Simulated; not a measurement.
in.yaml

```yaml
crystal:
  periodic: [false, false, false]
  atoms:
    - {symbol: B, position_ang: [0.064568, 0.023749, 0.913066]}
    - {symbol: B, position_ang: [-0.100306, 0.032123, -0.626740]}
    - {symbol: P, position_ang: [-0.023685, -0.000301, -2.397820]}
    - {symbol: H, position_ang: [0.059423, -0.055571, 2.111494]}
basis:
  gaussian: {orbitals: cc-pVDZ}
magnetization: {spin_polarized: true, initial_magnetization: 2}
hamiltonian: {xc: hf}
output: {orbitals: {seedname: orbitals}}
```

```sh
$ dft run in.yaml --threads 1 --pin off --events-out ev --progress --plain --max-ram 2393MiB
```

Question: Roughly how long does this take on 1 thread of INTEL XEON PLATINUM 8581C, shared host, and how much host memory?

Answer: 2.2 s wall and 0.17 GiB.

```
500 factors; integrals over basis functions are off by at most 1.3e-3 eV
mean field evaluation 1: about -10626.2176 eV, gradient 9.8e0 eV
mean field evaluation 2: about -10626.3036 eV, gradient 9.9e0 eV
mean field evaluation 4: about -10627.5503 eV, gradient 1.2e0 eV
mean field evaluation 8: about -10627.6425 eV, gradient 6.5e-1 eV
mean field evaluation 16: about -10627.8824 eV, gradient 1.4e-2 eV
mean field evaluation 32: about -10621.9479 eV, gradient 1.4e1 eV
mean field evaluation 64: about -10627.8824 eV, gradient 2.6e-6 eV
mean field evaluation 96: about -10627.8770 eV, gradient 6.2e-2 eV
mean field evaluation 128: about -10627.8770 eV, gradient 3.6e-2 eV
mean field evaluation 160: about -10627.5791 eV, gradient 7.7e-1 eV
mean field evaluation 192: about -10627.8548 eV, gradient 4.9e-1 eV
mean field evaluation 224: about -10627.3703 eV, gradient 2.1e-1 eV
mean field evaluation 256: about -10627.1283 eV, gradient 1.4e0 eV
mean field evaluation 288: about -10626.9334 eV, gradient 3.8e0 eV
mean field evaluation 320: about -10627.5436 eV, gradient 4.2e-1 eV
mean field evaluation 352: about -10627.8794 eV, gradient 4.1e-2 eV
mean field evaluation 384: about -10627.6186 eV, gradient 8.1e-3 eV
mean field evaluation 416: about -10627.7703 eV, gradient 2.7e-3 eV
mean field -10627.88240881 eV, -390.5674746862 hartree, gradient 9.8e-6 eV, S^2 2.543731; 8 other end points of the search recorded, 0 dependent functions left out
reference -10627.88240881 eV, -390.5674746862 hartree; 14, 12 occupied and 37, 39 virtual orbitals, 500 factors
Total energy: -10627.88240881 eV, -390.5674746862 hartree
```

Hardware used: one thread of Intel Xeon Platinum 8581C. The machine was shared, and the program was a development build.
